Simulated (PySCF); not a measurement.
Unrelated species, one level of theory. Computed with TDDFT CAM-B3LYP/def2-SVPD, vertical, gas phase, core orbitals frozen in the response in PySCF. Geometries: GFN2-xTB; one conformer of each isolated species. Triplets are in the Tamm–Dancoff approximation. 'Strongest' means the level of largest summed f among the lowest 8 singlets; it needn't be the same kind of state in each.

Problem. Rank by computed lowest triplet energy, lowest first.
A. `OC/P=C\F`
B. `C#C[C@@H]1C[C@]12C[C@@H]2F`
C. `CS(=O)(=O)c1ccsc1`
D. `FCc1ccccc1`
E. `C1SCSCS1`

Solution. A (2.70 eV), C (3.85 eV), D (4.14 eV), E (4.63 eV), B (5.35 eV).

| SMILES | T1 (eV) | f (strongest) | S1 (eV) | first f ≥ 0.01 (nm) | gap (eV) | S1 mainly |
| --- | --- | --- | --- | --- | --- | --- |
| OC/P=C\F | 2.70 | 0.19 | 4.83 | 227 | 8.08 | H-1→L (94%) |
| CS(=O)(=O)c1ccsc1 | 3.85 | 0.25 | 5.77 | 215 | 8.76 | H→L (84%) |
| FCc1ccccc1 | 4.14 | 0.69 | 5.50 | 201 | 9.12 | H→L (30%) |
| C1SCSCS1 | 4.63 | 0.11 | 5.09 | 201 | 8.67 | H-1/H→L/L+1 (≥85%) |
| C#C[C@@H]1C[C@]12C[C@@H]2F | 5.35 | 0.05 | 6.40 | 186 | 10.03 | H→L+2 (34%) |

H and L stand for HOMO and LUMO. A slash joins orbitals within 0.01 eV of each other, whose weights are summed (≥ marks a lower bound).

- `OC/P=C\F`: Löwdin shares by element: HOMO carbon 43%, phosphorus 36%, fluorine 12%; LUMO phosphorus 44%, carbon 40%, fluorine 8%.
- `CS(=O)(=O)c1ccsc1`: Löwdin shares by element: HOMO carbon 86% or more; LUMO carbon 55% or more, sulfur 23% or more (atoms not listed hold the other 22%).
- `FCc1ccccc1`: Löwdin shares by element: HOMO carbon 67% or more (atoms not listed hold the other 33%); LUMO carbon 68% or more (atoms not listed hold the other 32%).
- `C1SCSCS1`: Löwdin shares by element: HOMO (one of a set within 0.03 eV) sulfur 78% or more, carbon 10% or more; LUMO (one of a set within 0.03 eV) sulfur 72%, carbon 6% or more (atoms not listed hold the other 21%).
- `C#C[C@@H]1C[C@]12C[C@@H]2F`: Löwdin shares by element: HOMO carbon 77% or more (atoms not listed hold the other 23%); LUMO carbon 37% or more, hydrogen 9% or more (atoms not listed hold the other 55%).

Run times: 5 timed runs behind this (TDDFT CAM-B3LYP/def2-SVPD; inputs of 9 to 15 atoms) took 13 to 62 s of wall time each (median 32 s), on one thread of Arm Neoverse V1 (where recorded). Some hosts were shared, so the times are rough.
